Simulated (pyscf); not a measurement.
HO–SiH₂–O–SiH₂–F (SMILES O[SiH2]O[SiH2]F) → H₄O₂Si₂ (SMILES O1[SiH2]O[SiH2]1) + HF (SMILES F), a concerted two-bond exchange (singlet surface; F–Si, H–O broken, O–Si, F–H formed). PySCF, gas phase, ωB97X-D3(BJ)/def2-SVP geometries. Energies in eV from the reactant's lowest minimum found.

AM1 to PM7: differences of heats of formation from MOPAC, which are fitted to 298 K values and so differ in kind from electronic energies by zero-point and thermal terms. 

### Question
In single points AM1 puts the saddle at 2.90 eV and the reaction energy at +1.66 eV. Should these be trusted to within a few kcal/mol? Compare with ωB97M-D3(BJ)/def2-TZVP.

### Answer
ωB97M-D3(BJ)/def2-TZVP gives ΔE‡ = 2.11 eV and ΔE = +1.84 eV. AM1 lies 0.80 eV over it in the barrier and 0.17 eV under it in the reaction energy, so on this step it does not hold to within 0.13 eV. ωB97M-D3(BJ)/def2-TZVP has limits of its own. On the product side the descent ends in an adduct of HF with the ring, 0.33 eV under the separated species and 0.63 eV under the saddle at ωB97X-D3(BJ)/def2-TZVP. cyclic H₄O₂Si₂ (SMILES O1[SiH2]O[SiH2]1) is a four-membered ring of Si–O bonds; its two Si atoms sit close across the ring, which is no sign of a Si–Si bond. One saddle was located; it need not be the lowest between these sides.
